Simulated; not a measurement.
Job for the program: U-wB97X-V/cc-pVTZ on CN, 2S+1 = 2, a point of a bond scan (R = 1.743 Å).

Input:
```yaml
crystal:
  periodic: [false, false, false]
  atoms:
    - {symbol: C, position_ang: [-0.00000000, -0.00000000, -0.62580404]}
    - {symbol: N, position_ang: [0.00000000, 0.00000000, 1.11750721]}
basis:
  gaussian:
    orbitals: cc-pVTZ
hamiltonian:
  xc: {name: wB97X-V}
magnetization: {spin_polarized: true, initial_magnetization: 1}
```

Task: What total energy does the run end on?

Result: -92.5285 hartree. Its determinant has ⟨S²⟩ = 1.34, a mixture of spin states.
